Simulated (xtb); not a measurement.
xtb input:

```bash
xtb mol.xyz --gfn 2 --sp --chrg 0 --uhf 1
```
mol.xyz:
```
9

O     -0.30458721     0.19762960     1.31889288
C     -0.03243289     0.06952811     0.12404499
C      0.06384060     1.22182198    -0.72543176
C      0.20799554    -1.29522990    -0.48804874
H      0.10765842    -2.06113252     0.27710537
H     -0.10669852     2.19920992    -0.29602167
H      0.30111069     1.13922735    -1.77801202
H      1.20692602    -1.34813023    -0.92741048
H     -0.50871857    -1.48693247    -1.29019125
```

Predict the final energy.

-12.94570 Eh (GFN2-xTB).
